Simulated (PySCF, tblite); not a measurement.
**C3H7F, a complex of two parts: NMR shifts, interaction energy, spin-spin couplings and core binding energies**

Wanted: the NMR shifts, interaction energy, spin-spin couplings and core binding energies for `CF` with `C=C`.

Programs: tblite 0.8.0 and PySCF 2.14.0. All values are calculated, for the isolated system unless a continuum is named. Atoms count from 0, parts from 1.

## 1. Starting point

11 atoms, charge 0, multiplicity 1; geometry: rigid parts in contact. Parts: 1 = atoms 0–4, `CF`, charge 0; 2 = atoms 5–10, `C=C`, charge 0.

## 2. Bringing the parts together with GFN2-xTB

The job: settings as JSON, then the geometry in Å.

```
{"job": {"kind": "dock", "xc": "GFN2-xTB", "basis": "xTB"}, "charge": 0, "multiplicity": 1, "parts": [{"atoms": "0-4", "charge": 0, "multiplicity": 1}, {"atoms": "5-10", "charge": 0, "multiplicity": 1}]}
C     -0.069551     0.007020     0.004416
F      1.285006    -0.129942    -0.081065
H     -0.345879    -0.021187     1.059077
H     -0.340568     0.963737    -0.443523
H     -0.529008    -0.819629    -0.538905
C     -0.115061    -1.935137    -3.289756
C      0.271271    -0.689106    -3.113812
H      0.182186    -2.725893    -2.620319
H     -0.748006    -2.225811    -4.112211
H      0.904054    -0.398308    -2.291380
H     -0.026757     0.101205    -3.783295
```

Level: GFN2-xTB search for minima from random contacts, gas phase.

Launch:

```bash
OMP_NUM_THREADS=1 python cluster_run.py task.json out
```

This one command runs all jobs of the session in turn.

Standard output:

```text
step      E/eV     max force
  0    -399.02694    0.271
  1    -399.02838    0.208
  2    -399.03152    0.191
  3    -399.03640    0.342
  4    -399.04334    0.321
  5    -399.04953    0.208
  6    -399.05367    0.205
  7    -399.05881    0.224
  8    -399.06484    0.310
  9    -399.07010    0.322
 10    -399.07434    0.209
 11    -399.07776    0.166
 12    -399.08105    0.173
 13    -399.08492    0.159
 14    -399.08779    0.103
 15    -399.08857    0.054
 16    -399.08898    0.040
 17    -399.08936    0.028
 18    -399.08948    0.023
 19    -399.08953    0.015
 20    -399.08955    0.011

distinct minima (kcal/mol above the one taken): 0.00 0.18 0.40 0.62
by PBE0-D3(BJ)/def2-SVP single points: 0.00 0.35 1.55 1.70
binding energy -1.033 kcal/mol
```

Along the way:

```
step  energy from step 0 (eV)  largest force (eV/Å)
   0                   0.0000                0.2712
   1                  -0.0014                0.2086
   2                  -0.0046                0.1915
   3                  -0.0095                0.3426
   4                  -0.0164                0.3204
   5                  -0.0226                0.2079
   6                  -0.0267                0.2049
   7                  -0.0319                0.2240
   8                  -0.0379                0.3103
   9                  -0.0432                0.3224
  10                  -0.0474                0.2087
  11                  -0.0508                0.1655
  12                  -0.0541                0.1725
  13                  -0.0580                0.1598
  14                  -0.0608                0.1031
  15                  -0.0616                0.0543
  16                  -0.0620                0.0395
  17                  -0.0624                0.0286
  18                  -0.0625                0.0234
  19                  -0.0626                0.0158
  20                  -0.0626                0.0114
```

Distances of close pairs at the start and the end, largest changes first:

| bond | before (Å) | after (Å) | change (Å) |
| --- | --- | --- | --- |
| C0–F1 | 1.364 | 1.365 | +0.001 |
| C6–H10 | 1.078 | 1.078 | +0.000 |
| C5–H8 | 1.078 | 1.078 | +0.000 |
| C0–H4 | 1.091 | 1.090 | -0.000 |
| C5–C6 | 1.316 | 1.317 | +0.000 |
| C5–H7 | 1.078 | 1.078 | +0.000 |
| C0–H2 | 1.091 | 1.090 | -0.000 |
| C6–H9 | 1.078 | 1.078 | -0.000 |

Contacts between the parts in the structure taken on (a selection, picked against the atoms' radii; other short pairs can be missing):

```
  atoms  distance (Å)  kind (by distance and angle)  angle (°)
C0···C6          3.64     at van der Waals distance          –
```

Minima and a leading contact of each: 0.00 kcal/mol, C0···C6 3.64 Å (at van der Waals distance); 0.18 kcal/mol, C0···C6 3.99 Å (beyond van der Waals contact); 0.40 kcal/mol, H3···C6 3.09 Å (at van der Waals distance); 0.62 kcal/mol, H4···C6 3.42 Å (beyond van der Waals contact).

## 3. Optimising the geometry at PBE0-D3(BJ)/def2-SVPD

The job: settings as JSON, then the geometry in Å.

```
{"job": {"xc": "PBE0", "basis": "def2-SVPD", "d3": "d3bj", "grid": 2, "kind": "geom", "shake": 0.01}, "charge": 0, "multiplicity": 1, "parts": [{"atoms": "0-4", "charge": 0, "multiplicity": 1}, {"atoms": "5-10", "charge": 0, "multiplicity": 1}]}
C     -0.100454     0.007384     0.191676
F      1.229831    -0.116251     0.140484
H     -0.444856     0.047241     1.226023
H     -0.343323     0.973459    -0.309469
H     -0.570757    -0.819022    -0.347017
C     -0.120766    -1.942131    -3.370788
C      0.365243    -0.720286    -3.341742
H      0.290135    -2.715965    -2.733718
H     -0.914612    -2.236172    -4.013902
H      1.151634    -0.433835    -2.667957
H     -0.041701     0.054028    -3.974063
```

Standard output:

```text
step   0  E = -217.92992414  max force = 0.033743
step   1  E = -217.93325276  max force = 0.004514
step   2  E = -217.93329274  max force = 0.000339
step   3  E = -217.93329690  max force = 0.000578
step   4  E = -217.93330362  max force = 0.000225
optimisation converged
```

It took 45 s on 1 thread of Arm Neoverse V1, shared host; peak memory 0.64 GiB.

Step by step:

```csv
step,energy from step 0 (eV),largest force component (eV/Å)
0,0.0000,1.7351
1,-0.0906,0.2321
2,-0.0917,0.0174
3,-0.0918,0.0297
4,-0.0920,0.0116
```

Close pairs (by a distance rule), those that changed most:

```csv
bond,before (Å),after (Å),change (Å)
C0–F1,1.337,1.380,+0.043
C5–H8,1.063,1.092,+0.029
C6–H9,1.074,1.092,+0.018
C5–C6,1.315,1.332,+0.016
C0–H3,1.115,1.099,-0.016
C6–H10,1.079,1.093,+0.013
C5–H7,1.083,1.093,+0.010
C0–H2,1.091,1.099,+0.008
```

The next job starts from the end point, and lists it.

```csv
at the end point,value
point group (found at 0.08 Å tolerance),C1
"rotational constants (GHz, main isotopes)","14.003, 2.317, 2.242"
dipole moment (D),1.75
```

Contacts at the end point (a selection, picked against the atoms' radii; other short pairs can be missing):

```
  atoms  distance (Å)  kind (by distance and angle)  angle (°)
C0···C6          3.52     at van der Waals distance          –
```

Against the parts relaxed at this level the binding energy is -1.94 kcal/mol, without counterpoise.

## 4. Shielding tensors: PBE0/pcSseg-2

The job: settings as JSON, then the geometry in Å.

```
{"job": {"kind": "nmr", "xc": "PBE0", "basis": "pcSseg-2"}, "charge": 0, "multiplicity": 1, "parts": [{"atoms": "0-4", "charge": 0, "multiplicity": 1}, {"atoms": "5-10", "charge": 0, "multiplicity": 1}]}
C     -0.231749     0.022378     0.104000
F      1.138798    -0.127289     0.056296
H     -0.549133     0.036674     1.155654
H     -0.503112     0.968003    -0.386354
H     -0.699496    -0.815841    -0.429263
C      0.005170    -1.950360    -3.281209
C      0.484323    -0.708014    -3.261446
H      0.411522    -2.728357    -2.630212
H     -0.807513    -2.241397    -3.950526
H      1.294429    -0.421455    -2.587444
H      0.080798     0.069259    -3.914862
```

Method: GIAO PBE0/pcSseg-2 NMR shielding, non-relativistic, gas phase.

Standard output:

```text
coarse grid: 8688 points
cycle   1  E = -218.1208576221  dE = -1.378e-02  |g| = 5.002e-01  |ddm| = 1.930e+00
cycle   2  E = -218.0914047282  dE =  2.945e-02  |g| = 6.815e-01  |ddm| = 5.887e-01
cycle   3  E = -218.1671202119  dE = -7.572e-02  |g| = 6.696e-02  |ddm| = 3.268e-01
cycle   4  E = -218.1678083972  dE = -6.882e-04  |g| = 2.453e-02  |ddm| = 4.046e-02
cycle   5  E = -218.1679419679  dE = -1.336e-04  |g| = 3.246e-03  |ddm| = 1.543e-02
cycle   6  E = -218.1679437886  dE = -1.821e-06  |g| = 5.427e-04  |ddm| = 1.745e-03
final grid: 82832 points
cycle   7  E = -218.1686303142  dE = -8.296e-05  |g| = 6.922e-03  |ddm| = 2.872e-02
cycle   8  E = -218.1686272563  dE =  3.058e-06  |g| = 8.203e-03  |ddm| = 7.526e-03
cycle   9  E = -218.1686413732  dE = -1.412e-05  |g| = 1.059e-03  |ddm| = 4.035e-03
cycle  10  E = -218.1686415385  dE = -1.652e-07  |g| = 3.256e-04  |ddm| = 6.444e-04
cycle  11  E = -218.1686415567  dE = -1.826e-08  |g| = 7.112e-05  |ddm| = 1.710e-04
cycle  12  E = -218.1686415576  dE = -8.468e-10  |g| = 3.786e-05  |ddm| = 5.642e-05
cycle  13  E = -218.1686415579  dE = -3.460e-10  |g| = 2.091e-06  |ddm| = 2.043e-05
converged SCF energy = -218.1686415579

GIAO shielding tensors (ppm)
atom      isotropic    diamagn.    paramagn.     s11        s22        s33       span
  0 C      108.253     242.087    -133.834     73.957     74.937    175.864    101.907
  1 F      466.275     469.571      -3.296    420.687    485.817    492.321     71.633
  2 H       27.097      30.313      -3.215     24.107     25.322     31.863      7.757
  3 H       27.265      31.549      -4.283     24.583     25.430     31.782      7.199
  4 H       26.916      32.843      -5.927     23.422     26.855     30.471      7.049
  5 C       49.381     253.325    -203.944    -79.191     59.464    167.870    247.061
  6 C       46.960     254.821    -207.861    -82.765     54.492    169.153    251.918
  7 H       25.422      32.077      -6.655     22.145     25.453     28.668      6.523
  8 H       25.467      27.991      -2.524     22.473     25.432     28.495      6.022
  9 H       25.101      33.330      -8.229     21.488     26.665     27.150      5.662
 10 H       25.373      29.678      -4.305     22.350     25.717     28.052      5.702

== part 1 alone, relaxed ==
coarse grid: 4032 points
cycle   1  E = -139.6265556960  dE = -4.026e-03  |g| = 4.240e-01  |ddm| = 1.243e+00
cycle   2  E = -139.5979135598  dE =  2.864e-02  |g| = 6.268e-01  |ddm| = 4.410e-01
cycle   3  E = -139.6543515707  dE = -5.644e-02  |g| = 3.352e-02  |ddm| = 2.529e-01
cycle   4  E = -139.6545108321  dE = -1.593e-04  |g| = 1.055e-02  |ddm| = 1.624e-02
cycle   5  E = -139.6545339774  dE = -2.315e-05  |g| = 3.641e-03  |ddm| = 7.312e-03
cycle   6  E = -139.6545367089  dE = -2.732e-06  |g| = 1.909e-04  |ddm| = 1.855e-03
final grid: 38928 points
cycle   7  E = -139.6543038027  dE = -4.236e-05  |g| = 5.183e-03  |ddm| = 1.495e-02
cycle   8  E = -139.6543016082  dE =  2.195e-06  |g| = 6.457e-03  |ddm| = 5.009e-03
cycle   9  E = -139.6543094965  dE = -7.888e-06  |g| = 7.898e-04  |ddm| = 2.631e-03
cycle  10  E = -139.6543095854  dE = -8.888e-08  |g| = 2.337e-04  |ddm| = 4.417e-04
cycle  11  E = -139.6543095937  dE = -8.288e-09  |g| = 2.097e-05  |ddm| = 9.947e-05
cycle  12  E = -139.6543095938  dE = -5.082e-11  |g| = 1.346e-06  |ddm| = 8.358e-06
converged SCF energy = -139.6543095938

GIAO shielding tensors (ppm)
atom      isotropic    diamagn.    paramagn.     s11        s22        s33       span
  0 C      109.425     238.794    -129.369     73.779     73.781    180.716    106.937
  1 F      465.787     466.145      -0.357    420.103    488.623    488.635     68.532
  2 H       27.009      28.556      -1.548     24.272     25.028     31.726      7.453
  3 H       27.009      28.553      -1.544     24.272     25.028     31.726      7.454
  4 H       27.009      28.556      -1.548     24.272     25.028     31.726      7.453

== part 2 alone, relaxed ==
coarse grid: 4656 points
cycle   1  E = -78.4921714774  dE = -1.227e-02  |g| = 2.743e-01  |ddm| = 1.468e+00
cycle   2  E = -78.4906757097  dE =  1.496e-03  |g| = 2.861e-01  |ddm| = 3.498e-01
cycle   3  E = -78.5125174704  dE = -2.184e-02  |g| = 5.460e-03  |ddm| = 1.780e-01
cycle   4  E = -78.5125267606  dE = -9.290e-06  |g| = 5.744e-04  |ddm| = 6.275e-03
final grid: 43904 points
cycle   5  E = -78.5133062917  dE = -3.943e-05  |g| = 4.410e-03  |ddm| = 2.384e-02
cycle   6  E = -78.5133059119  dE =  3.798e-07  |g| = 4.581e-03  |ddm| = 4.977e-03
cycle   7  E = -78.5133114042  dE = -5.492e-06  |g| = 7.509e-05  |ddm| = 2.841e-03
cycle   8  E = -78.5133114052  dE = -1.019e-09  |g| = 2.616e-05  |ddm| = 5.935e-05
cycle   9  E = -78.5133114053  dE = -6.108e-11  |g| = 1.770e-05  |ddm| = 2.204e-05
converged SCF energy = -78.5133114053

GIAO shielding tensors (ppm)
atom      isotropic    diamagn.    paramagn.     s11        s22        s33       span
  0 C       49.246     252.443    -203.196    -79.112     59.117    167.734    246.847
  1 C       49.245     252.444    -203.199    -79.114     59.115    167.735    246.850
  2 H       25.493      30.637      -5.144     22.569     25.414     28.497      5.928
  3 H       25.493      30.636      -5.144     22.569     25.414     28.496      5.928
  4 H       25.493      30.638      -5.146     22.568     25.413     28.497      5.928
  5 H       25.493      30.638      -5.146     22.568     25.414     28.496      5.927
```

Run time: 30 s. Hardware: 1 thread of Arm Neoverse V1, shared host; peak memory 1.1 GiB.

No reference compound was run at this level, so shieldings alone are listed.

```csv
atoms,environment,σ (ppm)
C6,"carbon bonded to C, 2 H",47.0
C5,"carbon bonded to C, 2 H",49.4
C0,"carbon bonded to F, 3 H",108.3
H9,hydrogen on a carbon bonded to C,25.10
H10,hydrogen on a carbon bonded to C,25.37
H7,hydrogen on a carbon bonded to C,25.42
H8,hydrogen on a carbon bonded to C,25.47
H4,hydrogen on a carbon bonded to F,26.92
H2,hydrogen on a carbon bonded to F,27.10
H3,hydrogen on a carbon bonded to F,27.27
F1,fluorine bonded to C,466.3
```

Charges from the same density, by scheme (e):

```
atoms  Mulliken    IAO  Hirshfeld  ESP fit
   C0      0.21  -0.11      -0.02    -0.07
   F1     -0.31  -0.34      -0.13    -0.20
   C5     -0.13  -0.31      -0.10    -0.40
   C6     -0.14  -0.30      -0.09    -0.29
```

Mayer bond orders: C0–F1 0.88, C5–C6 1.92.

What binding changes (parts relaxed alone, same level, their own basis):

| atom | σ alone (ppm) | σ in the cluster | shift on binding (ppm) |
| --- | --- | --- | --- |
| C6 | 49.25 | 46.96 | +2.29 |
| C0 | 109.43 | 108.25 | +1.17 |
| F1 | 465.79 | 466.27 | -0.49 |
| C5 | 49.25 | 49.38 | -0.13 |
| H2 | 27.01 | 27.10 | -0.09 |
| H9 | 25.49 | 25.10 | +0.39 |
| H3 | 27.01 | 27.27 | -0.26 |
| H10 | 25.49 | 25.37 | +0.12 |
| H4 | 27.01 | 26.92 | +0.09 |

## 5. Counterpoise and decomposition: wB97M-D3(BJ)/def2-TZVPD

The job, as its differences from that of step 4:

```diff
@@ -1,2 +1,2 @@
-{"job": {"kind": "nmr", "xc": "PBE0", "basis": "pcSseg-2"}, "charge": 0, "multiplicity": 1, "parts": [{"atoms": "0-4", "charge": 0, "multiplicity": 1}, {"atoms": "5-10", "charge": 0, "multiplicity": 1}]}
+{"job": {"kind": "inter", "xc": "wB97M-D3(BJ)", "basis": "def2-TZVPD", "pairs": false}, "charge": 0, "multiplicity": 1, "parts": [{"atoms": "0-4", "charge": 0, "multiplicity": 1}, {"atoms": "5-10", "charge": 0, "multiplicity": 1}]}
 C     -0.231749     0.022378     0.104000
```

Level: wB97M-D3(BJ)/def2-TZVPD interaction energy, counterpoise and uncorrected, gas phase.

Standard output:

```text
part 1, own basis, geometry of the cluster
coarse grid: 17896 points
cycle   1  E = -139.7836515249  dE =  1.096e-02  |g| = 4.721e-01  |ddm| = 1.316e+00
cycle   2  E = -139.7804901766  dE =  3.161e-03  |g| = 5.525e-01  |ddm| = 4.681e-01
cycle   3  E = -139.8224229925  dE = -4.193e-02  |g| = 2.621e-02  |ddm| = 1.985e-01
cycle   4  E = -139.8225278849  dE = -1.049e-04  |g| = 8.600e-03  |ddm| = 1.980e-02
cycle   5  E = -139.8225432943  dE = -1.541e-05  |g| = 2.580e-03  |ddm| = 7.908e-03
cycle   6  E = -139.8225448701  dE = -1.576e-06  |g| = 3.067e-04  |ddm| = 2.318e-03
final grid: 38928 points
cycle   7  E = -139.8225241569  dE = -4.295e-08  |g| = 2.722e-04  |ddm| = 1.715e-03
cycle   8  E = -139.8225241591  dE = -2.272e-09  |g| = 2.839e-04  |ddm| = 3.341e-04
cycle   9  E = -139.8225241709  dE = -1.181e-08  |g| = 2.417e-05  |ddm| = 1.106e-04
cycle  10  E = -139.8225241711  dE = -1.602e-10  |g| = 1.005e-05  |ddm| = 3.370e-05
converged SCF energy = -139.8225241711

part 2, own basis, geometry of the cluster
coarse grid: 20248 points
cycle   1  E = -78.6236319183  dE =  3.106e-02  |g| = 1.576e-01  |ddm| = 1.593e+00
cycle   2  E = -78.6291626417  dE = -5.531e-03  |g| = 8.429e-02  |ddm| = 2.537e-01
cycle   3  E = -78.6308998963  dE = -1.737e-03  |g| = 1.506e-02  |ddm| = 8.216e-02
cycle   4  E = -78.6309788484  dE = -7.895e-05  |g| = 1.740e-03  |ddm| = 2.530e-02
cycle   5  E = -78.6309806605  dE = -1.812e-06  |g| = 3.636e-04  |ddm| = 3.944e-03
final grid: 43904 points
cycle   6  E = -78.6309771843  dE = -1.321e-07  |g| = 1.379e-04  |ddm| = 7.031e-03
cycle   7  E = -78.6309771989  dE = -1.464e-08  |g| = 7.050e-05  |ddm| = 1.183e-03
cycle   8  E = -78.6309772009  dE = -1.981e-09  |g| = 3.525e-05  |ddm| = 2.218e-04
cycle   9  E = -78.6309772015  dE = -5.805e-10  |g| = 9.543e-06  |ddm| = 1.388e-04
converged SCF energy = -78.6309772015

part 1, own basis, relaxed alone
coarse grid: 17896 points
cycle   1  E = -139.7838719903  dE =  1.343e-02  |g| = 4.709e-01  |ddm| = 1.316e+00
cycle   2  E = -139.7809558029  dE =  2.916e-03  |g| = 5.495e-01  |ddm| = 4.664e-01
cycle   3  E = -139.8223899920  dE = -4.143e-02  |g| = 2.624e-02  |ddm| = 1.974e-01
cycle   4  E = -139.8224946646  dE = -1.047e-04  |g| = 8.585e-03  |ddm| = 1.979e-02
cycle   5  E = -139.8225100101  dE = -1.535e-05  |g| = 2.583e-03  |ddm| = 7.891e-03
cycle   6  E = -139.8225115866  dE = -1.577e-06  |g| = 3.040e-04  |ddm| = 2.313e-03
final grid: 38928 points
cycle   7  E = -139.8224845028  dE = -4.304e-08  |g| = 2.726e-04  |ddm| = 1.911e-03
cycle   8  E = -139.8224845051  dE = -2.274e-09  |g| = 2.842e-04  |ddm| = 3.538e-04
cycle   9  E = -139.8224845169  dE = -1.181e-08  |g| = 2.395e-05  |ddm| = 1.110e-04
cycle  10  E = -139.8224845170  dE = -1.578e-10  |g| = 9.998e-06  |ddm| = 3.563e-05
converged SCF energy = -139.8224845170

part 2, own basis, relaxed alone
coarse grid: 20248 points
cycle   1  E = -78.6236299699  dE =  3.226e-02  |g| = 1.578e-01  |ddm| = 1.593e+00
cycle   2  E = -78.6291642927  dE = -5.534e-03  |g| = 8.449e-02  |ddm| = 2.538e-01
cycle   3  E = -78.6309095300  dE = -1.745e-03  |g| = 1.506e-02  |ddm| = 8.209e-02
cycle   4  E = -78.6309884414  dE = -7.891e-05  |g| = 1.738e-03  |ddm| = 2.536e-02
cycle   5  E = -78.6309902478  dE = -1.806e-06  |g| = 3.615e-04  |ddm| = 3.925e-03
final grid: 43904 points
cycle   6  E = -78.6309990809  dE = -1.255e-07  |g| = 1.326e-04  |ddm| = 3.448e-03
cycle   7  E = -78.6309990947  dE = -1.377e-08  |g| = 6.216e-05  |ddm| = 4.449e-04
cycle   8  E = -78.6309990965  dE = -1.807e-09  |g| = 2.744e-05  |ddm| = 1.381e-04
cycle   9  E = -78.6309990969  dE = -4.219e-10  |g| = 1.695e-06  |ddm| = 8.024e-05
converged SCF energy = -78.6309990969

cluster
final grid: 82832 points
cycle   1  E = -218.4540657653  dE = -5.946e-04  |g| = 7.921e-03  |ddm| = 4.852e-01
cycle   2  E = -218.4540977079  dE = -3.194e-05  |g| = 3.694e-03  |ddm| = 7.642e-02
cycle   3  E = -218.4541016972  dE = -3.989e-06  |g| = 1.949e-03  |ddm| = 1.173e-02
cycle   4  E = -218.4541028876  dE = -1.190e-06  |g| = 4.948e-04  |ddm| = 6.661e-03
cycle   5  E = -218.4541029748  dE = -8.720e-08  |g| = 1.374e-04  |ddm| = 1.130e-03
cycle   6  E = -218.4541029821  dE = -7.262e-09  |g| = 4.778e-05  |ddm| = 3.976e-04
cycle   7  E = -218.4541029829  dE = -7.900e-10  |g| = 1.903e-05  |ddm| = 1.826e-04
converged SCF energy = -218.4541029829

part 1 in the basis of the cluster
final grid: 82832 points
cycle   1  E = -139.8225724607  dE = -5.018e-05  |g| = 1.273e-03  |ddm| = 2.810e-01
cycle   2  E = -139.8225735031  dE = -1.042e-06  |g| = 2.173e-04  |ddm| = 3.683e-02
cycle   3  E = -139.8225735424  dE = -3.930e-08  |g| = 6.114e-05  |ddm| = 6.611e-03
cycle   4  E = -139.8225735431  dE = -6.459e-10  |g| = 2.850e-05  |ddm| = 1.932e-04
converged SCF energy = -139.8225735431

part 2 in the basis of the cluster
final grid: 82832 points
cycle   1  E = -78.6310451773  dE = -6.717e-05  |g| = 1.674e-03  |ddm| = 3.450e-01
cycle   2  E = -78.6310479145  dE = -2.737e-06  |g| = 3.818e-04  |ddm| = 5.420e-02
cycle   3  E = -78.6310480950  dE = -1.804e-07  |g| = 1.063e-04  |ddm| = 1.218e-02
cycle   4  E = -78.6310480989  dE = -3.962e-09  |g| = 2.514e-05  |ddm| = 4.251e-04
cycle   5  E = -78.6310480994  dE = -4.972e-10  |g| = 5.193e-06  |ddm| = 2.944e-04
converged SCF energy = -78.6310480994

Interaction energy (kcal/mol)
  counterpoise       -1.377
  uncorrected        -1.454
  dispersion part    -1.075
  deformation        -0.012
  binding            -1.389

Decomposition of the uncorrected value (kcal/mol)
  electrostatic      -1.644
  Pauli               1.663
  orbital            -0.396
  dispersion         -1.075

Charge of each part in the cluster: 0.001 -0.001
```

Wall time 50 s (1 thread of Arm Neoverse V1, shared host); peak memory 0.79 GiB.

Contacts at this geometry (a selection, picked against the atoms' radii; other short pairs can be missing):

```csv
atoms,distance (Å),kind (by distance and angle),angle (°)
C0···C6,3.52,at van der Waals distance,–
```

The decomposition goes in steps from the parts' own densities: electrostatics between them unchanged, then the rise on making their orbitals orthogonal (called Pauli here; it holds the exchange-correlation between the parts too, so it can be small or negative at long range), then orbital relaxation, then the dispersion term. Charges of the parts share the cluster's density out in proportion to the parts' own densities.

The SCF energies in the log hold no dispersion term; the tabulated energies do.

The parts:

```
part  SMILES  deformation (kcal/mol)  HOMO alone (eV)  charge in the cluster (e)
   1      CF                   -0.02           -12.42                      0.001
   2     C=C                    0.01           -10.27                     -0.001
```

A deformation below zero shows that the part was relaxed at another level.

0.03 electrons are displaced on forming the cluster; the change lies nearest to H9 19 %; H4 15 %; C6 13 %; F1 10 %.

(Part 1 of 3 ends here.)
